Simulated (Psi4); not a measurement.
# C3H5 (SMILES C=[C]C): levels of theory compared

Wanted: a comparison of 3 runs (UB3LYP/6-31G*, UM06-2X/6-31+G*) of C3H5. 

The calculation is run with Psi4 1.11.

1 further run of the same task is left out (it didn't finish).

### Step 1. The system as given

C3H5 has 8 atoms, charge 0, and is taken as a doublet. As SMILES, `C=[C]C`. Geometry: relaxed at PBE0-D4/def2-TZVP.

Bond lengths: C1–C2 1.305 Å, C2–C3 1.459 Å, C1–H4 1.086 Å, C1–H5 1.094 Å, C3–H6 1.100 Å, C3–H7 1.093 Å, C3–H8 1.094 Å. Angles: C1–C2–C3 140.5°, C2–C1–H4 122.4°, C2–C1–H5 121.3°, C2–C3–H6 111.0°, C2–C3–H7 111.2°, C2–C3–H8 111.2°, H4–C1–H5 116.4°, H6–C3–H7 108.0°, H6–C3–H8 107.9°, H7–C3–H8 107.4°.

### Step 2. A single-point energy at UB3LYP/6-31G(d) (spherical functions) (run 1)

Contents of c3h5.xyz:

```xyz
8
C3H5
C     -0.944900     0.679700    -0.871400
C     -0.231700    -0.311600    -0.412400
C      0.746600    -0.607400     0.629200
H     -1.620800     0.568300    -1.714200
H     -0.890800     1.674900    -0.420600
H      0.963600     0.287000     1.231000
H      1.687700    -0.960800     0.199000
H      0.382300    -1.387300     1.303800
```

Contents of job.py:

```python
import psi4

psi4.set_memory('1600 MB')
psi4.set_num_threads(1)
psi4.core.set_output_file('output.dat', False)

with open('c3h5.xyz') as f:
    atoms = ''.join(f.readlines()[2:])
geom = psi4.geometry('0 2\n' + atoms + 'symmetry c1')

options = {'basis': '6-31G*', 'reference': 'uks', 'puream': True, 'e_convergence': 1e-09, 'd_convergence': 1e-08, 'scf_type': 'pk', 'dft_radial_points': 99, 'dft_spherical_points': 590, 'maxiter': 200}
psi4.set_options(options)

e_tot, wfn = psi4.energy("B3LYP", return_wfn=True)
psi4.oeprop(wfn, "DIPOLE", "WIBERG_LOWDIN_INDICES", "LOWDIN_CHARGES", title="B3LYP")
print(f'total energy {e_tot:.8f} hartree = {e_tot * 27.211386:.5f} eV')
```

Launch:

```bash
$ python job.py
```

output.dat:

```text
[...]
  Running in c1 symmetry.
[...]
  Nuclear repulsion =   64.073257866868332
[...]
  Multiplicity = 2
[...]
  Nalpha       = 12
  Nbeta        = 11
[...]
    Number of basis functions: 52
[...]
   @UKS iter   1:  -116.98142536288482   -3.35975e-01   1.25406e-02 DIIS/ADIIS
[...]
   @UKS iter  13:  -117.22549577130521   -2.43006e-12   8.87812e-09 DIIS
[...]
   @S^2 Observed:                7.593692594E-01
[...]
    Orbital Energies [Eh]
    ---------------------
    Alpha Occupied:
       1A    -10.195439     2A    -10.187558     3A    -10.167834
       4A     -0.788193     5A     -0.698784     6A     -0.526643
       7A     -0.451248     8A     -0.430601     9A     -0.425075
      10A     -0.392166    11A     -0.256804    12A     -0.207314
    Alpha Virtual:
      13A      0.032987    14A      0.111999    15A      0.148254
      16A      0.162451    17A      0.174388    18A      0.182245
      19A      0.262599    20A      0.376450    21A      0.476938
      22A      0.531025    23A      0.546460    24A      0.584482
      25A      0.630737    26A      0.675805    27A      0.688014
[...]
  @UKS Final Energy:  -117.22549577130521
   => Energetics <=
    Nuclear Repulsion Energy =             64.0732578668683317
    One-Electron Energy =                -282.9078171766899459
    Two-Electron Energy =                 116.2607492228309809
    DFT Exchange-Correlation Energy =     -14.6516856843145842
    Empirical Dispersion Energy =           0.0000000000000000
    VV10 Nonlocal Energy =                  0.0000000000000000
    Total Energy =                       -117.2254957713052050
[...]
 Multipole Moments:
 ------------------------------------------------------------------------------------
     Multipole            Electronic (a.u.)      Nuclear  (a.u.)        Total (a.u.)
 ------------------------------------------------------------------------------------
 L = 1.  Multiply by 2.5417464519 to convert [e a0] to [Debye]
 Dipole X            :         -0.8177082            1.0186289            0.2009207
 Dipole Y            :         -0.4317107            0.4777359            0.0460251
 Dipole Z            :         -1.1343819            1.3897870            0.2554051
 Magnitude           :                                                    0.3282061
[...]
```

On the terminal:

```text
total energy -117.22549577 hartree = -3189.86821 eV
```

Wall time 13 s (1 thread of Intel Xeon 6975P-C (Granite Rapids), shared host); peak memory 0.87 GiB.

### Step 3. The energy at UB3LYP/6-31G(d) (Cartesian functions) (run 2)

Contents of c3h5.inp:

```
memory 1600 MB

molecule geom {
  0 2
  C     -0.944900     0.679700    -0.871400
  C     -0.231700    -0.311600    -0.412400
  C      0.746600    -0.607400     0.629200
  H     -1.620800     0.568300    -1.714200
  H     -0.890800     1.674900    -0.420600
  H      0.963600     0.287000     1.231000
  H      1.687700    -0.960800     0.199000
  H      0.382300    -1.387300     1.303800
  symmetry c1
  no_reorient
  no_com
}

set reference uks
set puream false
set e_convergence 1e-09
set d_convergence 1e-08
set scf_type pk
set dft_radial_points 99
set dft_spherical_points 590
set maxiter 200

energy_value, wavefunction = energy("b3lyp/6-31G*", return_wfn=True)
oeprop(wavefunction, "QUADRUPOLE", "MAYER_INDICES", "DIPOLE")
```

Launch:

```bash
$ psi4 c3h5.inp c3h5.out -n 1
```

c3h5.out:

```text
[...]
  Running in c1 symmetry.
[...]
  Nuclear repulsion =   64.073257866868332
[...]
  Multiplicity = 2
[...]
  Nalpha       = 12
  Nbeta        = 11
[...]
    Number of basis functions: 55
[...]
   @UKS iter   1:  -116.98275730636391   -3.36067e-01   1.21008e-02 ADIIS/DIIS
[...]
   @UKS iter  13:  -117.22799205593272   -2.61480e-12   9.62921e-09 DIIS
[...]
   @S^2 Observed:                7.593874832E-01
[...]
    Orbital Energies [Eh]
    ---------------------
    Alpha Occupied:
       1A    -10.199882     2A    -10.195379     3A    -10.174838
       4A     -0.788360     5A     -0.698927     6A     -0.526750
       7A     -0.451287     8A     -0.430645     9A     -0.425101
      10A     -0.392197    11A     -0.256865    12A     -0.207361
    Alpha Virtual:
      13A      0.032957    14A      0.111759    15A      0.148111
      16A      0.162338    17A      0.174323    18A      0.182148
      19A      0.262476    20A      0.376354    21A      0.474864
      22A      0.530825    23A      0.545544    24A      0.583142
      25A      0.630538    26A      0.675549    27A      0.684272
[...]
  @UKS Final Energy:  -117.22799205593272
   => Energetics <=
    Nuclear Repulsion Energy =             64.0732578668683317
    One-Electron Energy =                -282.8872113287785623
    Two-Electron Energy =                 116.2175820069756469
    DFT Exchange-Correlation Energy =     -14.6316206009981524
    Empirical Dispersion Energy =           0.0000000000000000
    VV10 Nonlocal Energy =                  0.0000000000000000
    Total Energy =                       -117.2279920559327167
[...]
 Multipole Moments:
 ------------------------------------------------------------------------------------
     Multipole            Electronic (a.u.)      Nuclear  (a.u.)        Total (a.u.)
 ------------------------------------------------------------------------------------
 L = 1.  Multiply by 2.5417464519 to convert [e a0] to [Debye]
 Dipole X            :          4.0902298           -3.8890564            0.2011735
 Dipole Y            :          2.4152928           -2.3691496            0.0461432
 Dipole Z            :          6.5458928           -6.2901424            0.2557504
 Magnitude           :                                                    0.3286460
 L = 2.  Multiply by 1.3450342976 to convert [e a0^2] to [Debye ang]
 Quadrupole XX       :        -72.6302011           58.4480522          -14.1821489
 Quadrupole XY       :         36.5681142          -37.2450249           -0.6769107
[...]
```

It took 13 s on 1 thread of Intel Xeon 6975P-C (Granite Rapids), shared host; peak memory 0.91 GiB.

### Step 4. Energy and gradient at UM06-2X/6-31+G(d) (spherical functions) (run 3)

Contents of calc.in:

```
memory 1600 mb

molecule system {
  0 2
  C     -0.944900     0.679700    -0.871400
  C     -0.231700    -0.311600    -0.412400
  C      0.746600    -0.607400     0.629200
  H     -1.620800     0.568300    -1.714200
  H     -0.890800     1.674900    -0.420600
  H      0.963600     0.287000     1.231000
  H      1.687700    -0.960800     0.199000
  H      0.382300    -1.387300     1.303800
  symmetry c1
  no_reorient
  no_com
}

set {
  reference            uks
  puream               true
  e_convergence        1e-09
  d_convergence        1e-08
  scf_type             pk
  dft_radial_points    99
  dft_spherical_points 590
  maxiter              200
}

e_tot, wfn = gradient('m06-2x/6-31+G*', return_wfn=True)
oeprop(wfn, 'QUADRUPOLE', 'MAYER_INDICES', 'MULLIKEN_CHARGES')
print_variables()
```

Launch:

```bash
$ psi4 calc.in calc.out -n 1
```

calc.out:

```text
[...]
  Running in c1 symmetry.
[...]
  Nuclear repulsion =   64.073257866868332
[...]
  Multiplicity = 2
[...]
  Nalpha       = 12
  Nbeta        = 11
[...]
    Number of basis functions: 64
[...]
   @UKS iter   1:  -116.92818156294906   -4.65281e-01   9.78836e-03 DIIS/ADIIS
[...]
   @UKS iter  13:  -117.16063106617383   -9.79128e-12   8.59918e-09 DIIS
[...]
   @S^2 Observed:                7.645067415E-01
[...]
  @UKS Final Energy:  -117.16063106617383
   => Energetics <=
    Nuclear Repulsion Energy =             64.0732578668683317
    One-Electron Energy =                -282.6140403764289886
    Two-Electron Energy =                 110.0615011726802663
    DFT Exchange-Correlation Energy =      -8.6813497292934603
    Empirical Dispersion Energy =           0.0000000000000000
    VV10 Nonlocal Energy =                  0.0000000000000000
    Total Energy =                       -117.1606310661738348
[...]
  -Total Gradient:
     Atom            X                  Y                   Z
    ------   -----------------  -----------------  -----------------
       1        0.004674376244    -0.008605136033     0.002145788260
       2        0.000201333188     0.009047003654     0.003812521157
       3       -0.004825456217     0.000538446022    -0.005710770375
       4        0.000713869637     0.000193544161     0.000910347783
       5        0.000176012837    -0.001136007213    -0.000205863087
       6       -0.000445600277    -0.000681312595    -0.000778677748
       7       -0.000943955946     0.000129827572     0.000455239555
       8        0.000417044316     0.000517098635    -0.000666435088
[...]
 Multipole Moments:
 ------------------------------------------------------------------------------------
     Multipole            Electronic (a.u.)      Nuclear  (a.u.)        Total (a.u.)
 ------------------------------------------------------------------------------------
 L = 1.  Multiply by 2.5417464519 to convert [e a0] to [Debye]
 Dipole X            :          4.1078221           -3.8890564            0.2187657
 Dipole Y            :          2.4482735           -2.3691496            0.0791239
 Dipole Z            :          6.5794779           -6.2901424            0.2893355
 Magnitude           :                                                    0.3712601
 L = 2.  Multiply by 1.3450342976 to convert [e a0^2] to [Debye ang]
 Quadrupole XX       :        -73.1515641           58.4480522          -14.7035118
 Quadrupole XY       :         36.3956780          -37.2450249           -0.8493469
[...]
```

It took 32 s on 1 thread of Intel Xeon 6975P-C (Granite Rapids), shared host; peak memory 1.3 GiB.

### Step 5. Overview of the runs

| run | level | Cartesian functions | task | energy (Eh) | dipole moment (D) | HOMO energy (eV) | LUMO energy (eV) | wall time |
| --- | --- | --- | --- | --- | --- | --- | --- | --- |
| 1 | UB3LYP/6-31G* (spherical functions) | no | energy | -117.225496 | 0.83 | -5.64 | -1.38 | 13 s |
| 2 | UB3LYP/6-31G* (Cartesian functions) | yes | energy | -117.227992 | 0.84 | -5.64 | -1.38 | 13 s |
| 3 | UM06-2X/6-31+G* (spherical functions) | no | gradient | -117.160631 | 0.94 | -7.33 | -0.80 | 32 s |

### Step 6. Results

| quantity | value |
| --- | --- |
| run 3: total energy | -117.16063 Eh |
| run 3: dipole moment | 0.94 D |
| run 3: HOMO energy (highest over α and β) | -7.33 eV |
| run 3: LUMO energy (lowest over α and β) | -0.80 eV |
| run 3: ⟨S²⟩ | 0.765 |
| run 3: largest force on an atom | 0.516 eV/Å |

The dipole moment (its size) runs from 0.83 D (UB3LYP/6-31G*) to 0.94 D (UM06-2X/6-31+G*). The two ends differ in method and basis. Totals of different functionals can't be ranked against each other. All runs together took 57 s, the longest 32 s.
